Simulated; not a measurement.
fcc Rh, treated with HSE06 (plane waves, PAW).

An unreconstructed slab of the (100) face, relaxed under r²SCAN and not again under HSE06 (forces up to 0.28 eV/Å remain), has 6 atoms, two equal faces of 7.226 Å² each and an energy of -38425.6156 eV. A bulk cell of 2 atoms with the same orientation and in-plane k mesh has -12809.3467 eV. Energies are extrapolated to zero smearing.

Run with plane-wave cutoff 500 eV, 10×10×1 k mesh (along the axes of the cell as run), Fermi–Dirac smearing 0.1 eV, scalar-relativistic PAW data made under PBE.

Worked out: γ = (E_slab − N E_bulk per atom)/2A = [-38425.6156 − 6 × (-12809.3467/2)]/(2 × 7.226) = 0.1678 eV/Å². With 16.022 J/m² per eV/Å² this is 2.69 J/m², or 1.21 eV per surface cell and face.

Note: exact exchange on metals is sensitive to the k mesh and can open a false gap; the run warned that the count of filled bands differs between k points; the run warned that its SCF threshold was loose for the stress; the run warned that its exchange threshold was loose for the stress.
